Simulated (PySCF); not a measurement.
Homolysis of single bonds, series acetyl-X. All species are isolated molecules in the gas phase. One relaxed conformer stands for each flexible species; it need not be the lowest. Strings in code marks are SMILES.

Method: PBE-D3(BJ)/def2-TZVP (PySCF). 

```json
[
 {"species": "whole molecule (`CC(=O)O` (O–C–O–H torsion 0°))", "highest occupied spin orbital (eV)": "–", "dipole moment (D)": "–"},
 {"species": "whole molecule (`O(C(=O)C)C` (C–O–C–O torsion 1°))", "highest occupied spin orbital (eV)": "–", "dipole moment (D)": "–"},
 {"species": "radical fragment (`[SiH3][C]=O`)", "highest occupied spin orbital (eV)": "-4.25", "dipole moment (D)": "1.54"},
 {"species": "radical fragment (`B[C]=O`)", "highest occupied spin orbital (eV)": "-5.48", "dipole moment (D)": "___"}
]
```

### Question
What belongs in the gaps?

### Answer

- radical fragment (`B[C]=O`), dipole moment (D): 0.04
